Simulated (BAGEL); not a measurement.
**HF/6-31G(d) (density fitting with svp-jkfit, spherical functions) run of C2H4Si (Si(CCH)H3)**

What is the vertical ionisation energy of C2H4Si (Si(CCH)H3) at HF/6-31G* (density fitting with svp-jkfit, spherical functions)? 

The calculation is run with BAGEL 1.2.2.

6 further runs of the same task are left out: 2 that didn't finish, 4 set aside as unsound or not needed.

## Step 1: The system as given

The species is C2H4Si (7 atoms), meant as a singlet with charge 0. As SMILES, `[H][Si]([H])([H])C#C`. The coordinates come from a GFN2-xTB relaxation.

Bond lengths: Si1–C2 1.848 Å, C2–C3 1.202 Å, C3–H4 1.052 Å, Si1–H5 1.465 Å, Si1–H6 1.464 Å, Si1–H7 1.465 Å. Angles: Si1–C2–C3 179.3°, C2–Si1–H5 108.0°, C2–Si1–H6 108.2°, C2–Si1–H7 108.1°, C2–C3–H4 179.9°, H5–Si1–H6 110.8°, H5–Si1–H7 110.8°, H6–Si1–H7 110.8°.

## Step 2: The energy at HF/6-31G(d) (density fitting with svp-jkfit, spherical functions)

Contents of input.json:

```json
{ "bagel": [

{
  "title": "molecule",
  "basis": "6-31gs.json",
  "df_basis": "svp-jkfit",
  "angstrom": true,
  "geometry": [
    { "atom": "Si", "xyz": [      -0.001310,       0.003080,      -1.091050 ] },
    { "atom": "C", "xyz": [      -0.008950,       0.001360,       0.757280 ] },
    { "atom": "C", "xyz": [       0.000000,      -0.004760,       1.959370 ] },
    { "atom": "H", "xyz": [       0.006250,      -0.009300,       3.011790 ] },
    { "atom": "H", "xyz": [       1.393830,       0.007600,      -1.537640 ] },
    { "atom": "H", "xyz": [      -0.698780,       1.206490,      -1.549220 ] },
    { "atom": "H", "xyz": [      -0.691030,      -1.204480,      -1.550540 ] }
  ]
},

{ "title": "hf" },

{ "title": "print", "file": "orbitals.molden", "orbitals": true }

]}
```

The basis set 6-31G* is read from a file made from the Basis Set Exchange's data (not shown).

The run is started by

```
$ BAGEL_NUM_THREADS=1 BAGEL input.json > input.out
```

Standard output:

```text
* using 1 threads per process

  ===============================================================
  ===============================================================

  *** Geometry ***

  { "atom" : "Si", "xyz" : [     -0.002476,      0.005820,     -2.061786 ] },
  { "atom" : "C", "xyz" : [     -0.016913,      0.002570,      1.431052 ] },
  { "atom" : "C", "xyz" : [      0.000000,     -0.008995,      3.702673 ] },
  { "atom" : "H", "xyz" : [      0.011811,     -0.017574,      5.691458 ] },
  { "atom" : "H", "xyz" : [      2.633957,      0.014362,     -2.905718 ] },
  { "atom" : "H", "xyz" : [     -1.320503,      2.279936,     -2.927602 ] },
  { "atom" : "H", "xyz" : [     -1.305857,     -2.276137,     -2.930096 ] },

  Number of auxiliary basis functions:      350

  Since a DF basis is specified, we compute 2- and 3-index integrals:
    o Being stored without compression. Storage requirement is 0.008 GB

  Number of basis functions:       54
  Number of electrons      :       30

    * METHOD: MOLECULE                             0.08

  *** RHF ***

  === Nuclear Repulsion ===
    82.9299124909

      * DIIS with orbital gradients will be used.

  === RHF iteration (6-31gs.json) ===
      0       -366.82992468          0.01834589           0.02
      1       -366.90437837          0.00625591           0.02
      2       -366.91251585          0.00165430           0.02
      3       -366.91326489          0.00055501           0.02
      4       -366.91332353          0.00008024           0.02
      5       -366.91332602          0.00001066           0.02
      6       -366.91332608          0.00000232           0.02
      7       -366.91332608          0.00000036           0.02
      8       -366.91332608          0.00000009           0.02
      9       -366.91332608          0.00000003           0.02
     10       -366.91332608          0.00000001           0.02
     11       -366.91332608          0.00000001           0.02
    * SCF iteration converged.

    * Permanent dipole moment:
           (   -0.004355,     0.001639,    -0.091514) a.u.

    * METHOD: HF                                   0.25

    * METHOD: PRINT                                0.01

  ===============================================================
```

Wall time 0.5 s (1 thread of Arm Neoverse V2, shared host); peak memory 0.083 GiB.

## Step 3: The doublet cation at the same level

Contents of input.json:

```json
{ "bagel" : [

{
  "title" : "molecule",
  "basis" : "6-31gs.json",
  "df_basis" : "svp-jkfit",
  "angstrom" : true,
  "geometry" : [
    { "atom" : "Si", "xyz" : [   -0.001310,    0.003080,   -1.091050 ] },
    { "atom" : "C", "xyz" : [   -0.008950,    0.001360,    0.757280 ] },
    { "atom" : "C", "xyz" : [    0.000000,   -0.004760,    1.959370 ] },
    { "atom" : "H", "xyz" : [    0.006250,   -0.009300,    3.011790 ] },
    { "atom" : "H", "xyz" : [    1.393830,    0.007600,   -1.537640 ] },
    { "atom" : "H", "xyz" : [   -0.698780,    1.206490,   -1.549220 ] },
    { "atom" : "H", "xyz" : [   -0.691030,   -1.204480,   -1.550540 ] }
  ]
},
{
  "title" : "uhf",
  "charge" : 1,
  "nopen" : 1
},
{
  "title" : "print",
  "file" : "orbitals.molden",
  "orbitals" : true
}

]}
```

The basis set 6-31G* is read from a file made from the Basis Set Exchange's data (not shown).

The run is started by

```
$ BAGEL_NUM_THREADS=1 BAGEL input.json > input.out
```

Standard output:

```text
* using 1 threads per process

  ===============================================================
  ===============================================================

  *** Geometry ***

  { "atom" : "Si", "xyz" : [     -0.002476,      0.005820,     -2.061786 ] },
  { "atom" : "C", "xyz" : [     -0.016913,      0.002570,      1.431052 ] },
  { "atom" : "C", "xyz" : [      0.000000,     -0.008995,      3.702673 ] },
  { "atom" : "H", "xyz" : [      0.011811,     -0.017574,      5.691458 ] },
  { "atom" : "H", "xyz" : [      2.633957,      0.014362,     -2.905718 ] },
  { "atom" : "H", "xyz" : [     -1.320503,      2.279936,     -2.927602 ] },
  { "atom" : "H", "xyz" : [     -1.305857,     -2.276137,     -2.930096 ] },

  Number of auxiliary basis functions:      350

  Since a DF basis is specified, we compute 2- and 3-index integrals:
    o Being stored without compression. Storage requirement is 0.008 GB

  Number of basis functions:       54
  Number of electrons      :       30

    * METHOD: MOLECULE                             0.08

  *** Open-shell HF ***

  === Nuclear Repulsion ===
    82.9299124909

      * DIIS with orbital gradients will be used.

  === UHF iteration (6-31gs.json) ===
      0       -366.45145599          0.03129911           0.03
      1       -366.54540659          0.01310725           0.03
      2       -366.56359080          0.00504768           0.03
      3       -366.56843717          0.00284094           0.03
      4       -366.57102193          0.00106195           0.03
      5       -366.57144873          0.00038374           0.03
      6       -366.57153925          0.00009119           0.03
      7       -366.57157173          0.00003567           0.03
      8       -366.57158678          0.00002036           0.03
      9       -366.57159205          0.00001196           0.03
     10       -366.57159345          0.00000803           0.03
     11       -366.57159406          0.00000666           0.03
     12       -366.57159452          0.00000488           0.03
     13       -366.57159498          0.00000395           0.03
     14       -366.57159532          0.00000314           0.03
     15       -366.57159559          0.00000219           0.03
     16       -366.57159575          0.00000112           0.03
     17       -366.57159578          0.00000063           0.03
     18       -366.57159578          0.00000054           0.03
     19       -366.57159578          0.00000048           0.03
     20       -366.57159578          0.00000046           0.03
     21       -366.57159578          0.00000045           0.03
     22       -366.57159578          0.00000045           0.03
     23       -366.57159578          0.00000045           0.03
     24       -366.57159578          0.00000044           0.03
     25       -366.57159578          0.00000044           0.03
     26       -366.57159578          0.00000044           0.03
     27       -366.57159578          0.00000044           0.03
     28       -366.57159578          0.00000044           0.03
     29       -366.57159578          0.00000044           0.03
     30       -366.57159578          0.00000044           0.03
     31       -366.57159579          0.00000044           0.03
     32       -366.57159580          0.00000044           0.03
     33       -366.57159583          0.00000045           0.03
     34       -366.57159583          0.00000044           0.03
     35       -366.57159583          0.00000044           0.03
     36       -366.57159583          0.00000043           0.03
     37       -366.57159588          0.00000059           0.03
     38       -366.57159590          0.00000044           0.03
     39       -366.57159601          0.00000251           0.03
     40       -366.57159602          0.00000297           0.03
     41       -366.57159606          0.00000561           0.03
     42       -366.57159602          0.00000044           0.03
     43       -366.57159608          0.00000429           0.03
     44       -366.57159604          0.00000032           0.03
     45       -366.57159605          0.00000042           0.03
     46       -366.57159610          0.00000035           0.03
     47       -366.57159617          0.00000477           0.03
     48       -366.57159616          0.00000281           0.03
     49       -366.57159618          0.00000471           0.03
     50       -366.57159617          0.00000417           0.03
     51       -366.57159615          0.00000054           0.03
     52       -366.57159614          0.00000020           0.03
     53       -366.57159614          0.00000023           0.03
     54       -366.57159615          0.00000032           0.03
     55       -366.57159617          0.00000058           0.03
     56       -366.57159618          0.00000034           0.03
     57       -366.57159619          0.00000033           0.03
     58       -366.57159620          0.00000011           0.03
     59       -366.57159620          0.00000140           0.03
     60       -366.57159620          0.00000011           0.03
     61       -366.57159620          0.00000083           0.03
     62       -366.57159620          0.00000014           0.03
     63       -366.57159620          0.00000006           0.03
     64       -366.57159620          0.00000006           0.03
     65       -366.57159620          0.00000006           0.03
     66       -366.57159620          0.00000005           0.03
     67       -366.57159621          0.00000006           0.03
     68       -366.57159621          0.00000003           0.03
     69       -366.57159621          0.00000007           0.03
     70       -366.57159621          0.00000002           0.03
     71       -366.57159621          0.00000011           0.03
     72       -366.57159621          0.00000002           0.03
     73       -366.57159621          0.00000002           0.03
     74       -366.57159621          0.00000001           0.03
     75       -366.57159621          0.00000001           0.03
     76       -366.57159621          0.00000001           0.03
     77       -366.57159621          0.00000001           0.03
    * SCF iteration converged.

    * S^2 (UHF) is 0.7546

    * Permanent dipole moment:
           (   -0.026775,     0.012734,    -1.822705) a.u.

    * METHOD: UHF                                  2.41

    * METHOD: PRINT                                0.01

  ===============================================================
```

Wall time 2.6 s (1 thread of Arm Neoverse V2, shared host); peak memory 0.22 GiB.

## Step 4: Summary of results

At HF/6-31G* (density fitting with svp-jkfit, spherical functions):

| quantity | value |
| --- | --- |
| singlet C2H4Si: total energy | -366.91333 Eh |
| singlet C2H4Si: dipole moment | 0.23 D |
| singlet C2H4Si: HOMO energy | -10.73 eV |
| singlet C2H4Si: LUMO energy | 4.19 eV |
| singlet C2H4Si: HOMO–LUMO gap | 14.92 eV |
| doublet cation: total energy | -366.57160 Eh |
| doublet cation: ⟨S²⟩ | 0.755 |
| vertical ionisation energy (to the doublet cation) | 9.299 eV |

**Reading.** The vertical ionisation energy comes to 9.30 eV (214 kcal/mol). −ε(HOMO) before ionisation, 10.73 eV, is 1.43 eV above this ionisation energy.
